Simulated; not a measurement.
A basis-limit estimate, worked out

The pair of H2O (SMILES O, atoms 1–3) and CS2 (SMILES S=C=S, atoms 4–6), both closed shells, in one local arrangement (a lower one may exist), relaxed at PBE0-D4/def2-TZVP:

O1  (-0.258, -0.178, -1.875)
H2  (0.635, -0.513, -1.768)
H3  (-0.321, 0.547, -1.248)
S4  (-0.492, -1.389, 1.952)
C5  (-0.019, 0.045, 1.632)
S6  (0.456, 1.488, 1.308)
(Å)

Both fragments are computed in the basis of the whole pair.

Basis: def2-TZVPPD and def2-QZVPPD; cores frozen in the correlated methods.

Energies in eV:

| quantity | pair | first fragment | second fragment |
| --- | --- | --- | --- |
| Hartree–Fock, triple zeta (X = 3) | -24735.74535 | -2069.79815 | -22665.97511 |
| Hartree–Fock, quadruple zeta (X = 4) | -24736.44769 | -2069.88498 | -22666.58978 |
| MP2 correlation, X = 3 | -20.76539 | -7.17661 | -13.51697 |
| MP2 correlation, X = 4 | -22.29726 | -7.71249 | -14.50605 |
| CCSD(T) correlation, X = 3 | -22.42169 | -7.54263 | -14.81290 |

Problem. Work out the interaction energy at the basis limit: extrapolate Hartree–Fock as E(X) = E∞ + A exp(−7.88 √X) and the MP2 correlation as E(X) = E∞ + B X^−2.97 (the exponents that Neese and Valeev fitted for def2-TZVPP and QZVPP, reused here for the diffuse sets), then add CCSD(T) − MP2 in triple zeta.

Solution. Each step is linear, so take the differences first (pair − first fragment − second fragment): Hartree–Fock 0.02791 (X = 3) and 0.02707 (X = 4); MP2 correlation -0.07181 and -0.07872; CCSD(T) correlation -0.06616.
Two points give E∞ = E(4) + w [E(4) − E(3)], with w = 1/(exp(7.88 (2 − √3)) − 1) = 0.1377 for Hartree–Fock and w = 1/((4/3)^2.97 − 1) = 0.7407 for the correlation.
Hartree–Fock: 0.02707 + 0.1377 × (-0.00084) = 0.0270 eV.
MP2 correlation: -0.07872 + 0.7407 × (-0.00691) = -0.0838 eV.
CCSD(T) − MP2: -0.06616 − (-0.07181) = 0.0057 eV.
Sum: 0.0270 + (-0.0838) + 0.0057 = -0.0511 eV, or -1.18 kcal/mol. Plain CCSD(T) in triple zeta gives -0.0382 eV, so the larger basis shifts the result by -0.0129 eV.

No T1 diagnostic of these runs exceeds 0.021.

For scale, one of the runs: CCSD(T)/def2-TZVPPD, 213 basis functions, launched by `dft run in.yaml --threads 4 --pin off --events-out ev --progress --plain --max-ram 9574MiB`. The run took 44 s on 4 CPU threads of an Arm Neoverse V1 (shared host), with 2.9 GiB of host memory at its peak.
